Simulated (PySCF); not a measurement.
# HO2 (hydroperoxy) at UCCSD(T)/6-31G(d) (spherical functions)

Aim: the vertical ionisation energy of HO2 (hydroperoxy) at UCCSD(T)/6-31G* (spherical functions), from 2 runs. The job is set up through a Python script.

The calculation is run with PySCF 2.14.0.

## Step 1: Starting point

HO2 has 3 atoms, charge 0, and is taken as a doublet. SMILES: `[O]O`. The coordinates come from a GFN2-xTB relaxation.

Bond lengths: O1–O2 1.302 Å, O2–H3 0.983 Å. Angles: O1–O2–H3 108.4°.

## Step 2: The energy at UCCSD(T)/6-31G(d) (spherical functions)

Input file calc.py:

```python
from pyscf import gto, scf, cc

system = gto.M(
    atom='O -0.366460 0.947510 -0.094170; O -0.239810 -0.346560 -0.168450; H 0.606270 -0.600950 0.262620',
    verbose=3,
    max_memory=1860,
    basis='6-31g*',
    charge=0,
    spin=1,
)

hf = scf.UHF(system)
hf.conv_tol = 1e-10
hf.kernel()
if not hf.converged:
    hf = hf.newton().run(hf.mo_coeff, hf.mo_occ)

mycc = cc.CCSD(hf, frozen=2)
mycc.kernel()
e_t = mycc.ccsd_t()
e_tot = mycc.e_tot + e_t
print('Final energy', e_tot)
```

Command:

```
$ OMP_NUM_THREADS=1 python calc.py
```

Output:

```text
converged SCF energy = -150.16687938  <S^2> = 0.75944349  2S+1 = 2.0094213
E(UCCSD) = -150.5105401601276  E_corr = -0.343660780127827
UCCSD(T) correction = -0.00764360970223152
Final energy -150.5181837698298
```

Wall time 1.4 s (1 thread of Arm Neoverse V2, shared host); peak memory 0.13 GiB.

## Step 3: The singlet cation at the same level

Input file run.py:

```python
from pyscf import gto, scf, cc

mol = gto.M(
    atom='''
O     -0.366460     0.947510    -0.094170
O     -0.239810    -0.346560    -0.168450
H      0.606270    -0.600950     0.262620
''',
    charge=1,
    max_memory=1860,
    basis='6-31g*',
    verbose=3,
)

myscf = scf.RHF(mol)
myscf.conv_tol = 1e-10
myscf.kernel()
if not myscf.converged:
    myscf = myscf.newton().run(myscf.mo_coeff, myscf.mo_occ)

mycc = cc.CCSD(myscf, frozen=2)
mycc.kernel()
e_t = mycc.ccsd_t()
e_final = mycc.e_tot + e_t
print(f'total energy: {e_final:.8f} hartree')
```

Command:

```
$ OMP_NUM_THREADS=1 python run.py
```

Output:

```text
converged SCF energy = -149.702199258269
E(CCSD) = -150.0869489339368  E_corr = -0.3847496756672999
CCSD(T) correction = -0.0180487398556155
total energy: -150.10499767 hartree
```

Run time: 0.8 s. Hardware: 1 thread of Arm Neoverse V2, shared host; peak memory 0.11 GiB.

## Step 4: Outcome

Level: UCCSD(T)/6-31G* (spherical functions), 2 core orbitals frozen.

| quantity | value |
| --- | --- |
| doublet HO2: total energy | -150.51818 Eh |
| doublet HO2: dipole moment (Hartree–Fock density) | 2.15 D |
| doublet HO2: HOMO energy (Hartree–Fock orbitals) (highest over α and β) | -12.89 eV |
| doublet HO2: LUMO energy (Hartree–Fock orbitals) (lowest over α and β) | 3.84 eV |
| doublet HO2: correlation energy (2 core orbitals frozen) | -351.3 mEh |
| doublet HO2: (T) correction | -7.64 mEh |
| doublet HO2: ⟨S²⟩ of the reference determinant | 0.759 |
| doublet HO2: T1 diagnostic | 0.032 |
| singlet cation: total energy | -150.10500 Eh |
| singlet cation: HOMO energy (Hartree–Fock orbitals) | -25.84 eV |
| singlet cation: LUMO energy (Hartree–Fock orbitals) | -10.64 eV |
| singlet cation: HOMO–LUMO gap (Hartree–Fock orbitals) | 15.20 eV |
| singlet cation: correlation energy (2 core orbitals frozen) | -402.8 mEh |
| singlet cation: (T) correction | -18.05 mEh |
| singlet cation: T1 diagnostic | 0.040 |
| vertical ionisation energy (to the singlet cation) | 11.243 eV |

In words: Removing an electron at fixed nuclei costs 11.24 eV (1085 kJ/mol). Only the singlet of the ionised species was computed; a triplet could lie lower. Mulliken charges (doublet HO2) of the mean-field density run from -0.41 on O2 to +0.48 on H3. The triples (doublet HO2) make up 2.2 % of the correlation energy. The T1 diagnostic (singlet cation) of 0.040 is above the customary mark for such species, so a single reference may not serve. Mulliken charges (singlet cation) of the mean-field density run from -0.03 on O2 to +0.62 on H3.
